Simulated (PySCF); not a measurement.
One of the candidates below gave these computed data.

All candidates are C3H6S.

- 1H NMR: chemical shifts (computed TMS as zero) by class: 3.02 (6 H) ppm [GIAO PBE0/pcSseg-1]
- UV, strongest line: among the 8 lowest singlet transitions: S2 at 5.83 eV (213 nm, f = 0.282) [TDDFT CAM-B3LYP/def2-SVPD]
- NMR, other nuclei: isotropic shieldings of nuclei other than C and H, by class: -519 (1 S) ppm [GIAO PBE0/pcSseg-1]
- 13C NMR: chemical shifts (computed TMS as zero) by class: 272.8 (1 C), 43.7 (2 C) ppm [GIAO PBE0/pcSseg-1]
- Polarisability: 59.6 au [CAM-B3LYP/def2-SVPD]
- UV, first state: lowest singlet excitation: 2.58 eV (481 nm, f = 0.000) [TDDFT CAM-B3LYP/def2-SVPD]
- Rotational structure: rotational constants A, B, C: 8.754, 5.035, 3.328 GHz [GFN2-xTB]
- Triplet: lowest triplet excitation (Tamm–Dancoff): 2.12 eV [TDA CAM-B3LYP/def2-SVPD]

Electronic properties: PySCF, gas phase, density fitting. Levels stand in brackets. Geometry: GFN2-xTB; no solvent, vibrations or thermal averaging. NMR values are class means; diastereotopic atoms form classes of their own.

Problem. Which candidate is it?
A. `C1CSC1`
B. `C=CSC`
C. `CC(C)=S`
D. `C[C@H]1CS1`

Solution. C. It is `CC(C)=S`. Numbering: `[CH3:1][C:2]([CH3:3])=[S:4]`. Its formula, C3H6S, gives 1 degree of unsaturation: 0 rings and 1 π bond in the structure found. 3 carbons fall into 2 classes; from least to most shielded: thiocarbonyl carbon [C2] (272.8 ppm), methyl carbon [C1/C3] (43.7 ppm, 2 C). All hydrogens form one class (3.02 ppm): methyl hydrogen. The other shieldings belong to: -519 ppm, thiocarbonyl sulfur [S4]. S1 is mainly HOMO→LUMO (weight 0.99); the largest Löwdin shares of the orbital it empties are 0.77 on the thiocarbonyl sulfur, 0.11 on the thiocarbonyl carbon and 0.04 on each of 2 atoms of one kind (methyl carbon), of the orbital it fills 0.42 on the thiocarbonyl sulfur, 0.38 on the thiocarbonyl carbon and 0.05 on each of 2 atoms of one kind (methyl carbon). The optimised geometry has point group C2v and is an asymmetric top.

The others, at the same levels:
- `C[C@H]1CS1` fails: it has 3 carbon classes against 2; its computed 13C shifts are 32.3 (1 C), 28.4 (1 C), 24.9 (1 C) ppm, 1H shifts are 2.75 (1 H), 2.38 (1 H), 1.92 (1 H), 1.48 (3 H) ppm and rotational constant A is 11.768 GHz (against 8.754 GHz).
- `C=CSC` fails: it has 3 carbon classes against 2; its computed 13C shifts are 143.8 (1 C), 109.2 (1 C), 17.1 (1 C) ppm, 1H shifts are 6.53 (1 H), 5.37 (1 H), 4.80 (1 H), 2.17 (3 H) ppm and lowest singlet excitation is 5.49 eV (226 nm, f = 0.001) (against 2.58 eV).
- `C1CSC1` fails: its computed 13C shifts are 29.7 (2 C), 26.3 (1 C) ppm, 1H shifts are 3.32 (4 H), 2.78 (2 H) ppm and lowest singlet excitation is 4.54 eV (273 nm, f = 0.000) (against 2.58 eV).

Each candidate is one conformer, not necessarily the lowest. The conformers computed, where there is a choice (atom-mapped SMILES and torsion angles):
- `[CH2:1]=[CH:2][S:3][CH3:4]`: C1–C2–S3–C4 -1°

Wall time of the runs with 10 atoms in the input: PBE0/pcSseg-1 NMR shielding (4 runs), 5.2 to 8.8 s each; TDDFT CAM-B3LYP/def2-SVPD (3 runs), 8.5 to 14 s each. They ran on one thread of Arm Neoverse V1 (where recorded). Each time covers all that its run computed. Some hosts were shared with other jobs.
